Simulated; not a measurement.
System: 1T (CdI2-type) TiSe2 (undistorted form, which takes a superstructure on cooling). Method: r²SCAN-D4 (plane waves, PAW).

Numerical settings: plane-wave cutoff 560 eV, 18×18×10 k mesh (along the axes of the cell as run), Fermi–Dirac smearing 0.05 eV, no spin polarisation, scalar-relativistic PAW data made under PBE.

Energies at three volumes about the minimum:

| V (Å³/atom) | E − E_lowest (meV/atom) |
|---|---|
| 21.876 | 0.78 |
| 22.322 | 0.00 |
| 22.769 | 0.68 |

Question: Fit a parabola by hand: where is the minimum, and what is the bulk modulus?

Answer: Slopes: (0.00 − 0.78)/(22.322 − 21.876) = -1.749 and (0.68 − 0.00)/(22.769 − 22.322) = 1.521 meV/Å³. Curvature E″ = 2 × (1.521 − (-1.749))/(22.769 − 21.876) = 7.324 meV/Å⁶. From the middle of the first interval, the slope vanishes at V0 = 22.0990 − (-1.749)/7.324 = 22.338 Å³/atom. B = V0 E″ = 22.338 × 7.324 meV/Å³ × 0.1602 GPa per meV/Å³ = 26.2 GPa. The full Birch–Murnaghan fit to all volumes gives V0 = 22.321 Å³/atom and B0 = 26.1 GPa.

Shape and atoms are relaxed at each volume.

Note: the bulk modulus comes from volumes at which shape and atoms were relaxed.

The program is a quantum-chemistry and plane-wave code.
